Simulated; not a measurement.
System: hematite (α-Fe2O3). Method: RPBE (plane waves, PAW).

Run with plane-wave cutoff 520 eV, 8×8×8 k mesh, Fermi–Dirac smearing 0.01 eV, spin-polarised with opposed moments, scalar-relativistic PAW data made under PBE.

Shape and atoms are relaxed at each volume.

Pressure at four volumes; x = ln(V/10.406 Å³). One pressure is withheld.

```json
[
 {"V (Å³/atom)": "9.990", "x": "-0.0408", "P (GPa)": "?"},
 {"V (Å³/atom)": "10.198", "x": "-0.0202", "P (GPa)": "3.36"},
 {"V (Å³/atom)": "10.406", "x": "0.0000", "P (GPa)": "0.00"},
 {"V (Å³/atom)": "10.822", "x": "0.0392", "P (GPa)": "-5.71"}
]
```

Q: Pass a parabola P(x) through the three rows shown, estimate the bulk modulus and its pressure derivative near zero pressure, and predict the withheld pressure.

A: Slopes between the rows: (0.00 − (3.36))/(0.0000 − (-0.0202)) = -166.34 and (-5.71 − (0.00))/(0.0392 − (0.0000)) = -145.66 GPa. Their difference over the span 0.0594 is c = 20.68/0.0594 = 348.1 GPa, so P(x) = 3.36 + (-166.34)(x − (-0.0202)) + 348.1 (x − (-0.0202))(x − (0.0000)). At the middle row B = −dP/dx = −[-166.34 + 348.1 × 0.0202] = 159.3 GPa, and B′ = dB/dP = 2c/B = 4.4. At x = -0.0408 the parabola gives 7.08 GPa; the run gives 7.06 GPa. The Birch–Murnaghan fit to the energies at all volumes has B0 = 159 GPa and B′ = 4.3.

Measured, for comparison: bulk modulus 204 GPa (300 K, copied from a table, unchecked, not corrected to a static lattice, our sources range from 204 to 231; as tabulated in BurnMan's mineral tables). Computed (rounded) less measured: bulk modulus not scored (sources differ).

Note: without U or exact exchange, gaps and moments of open d shells tend to come out too small; the bulk modulus comes from volumes at which shape and atoms were relaxed.

The program is an electronic-structure code.
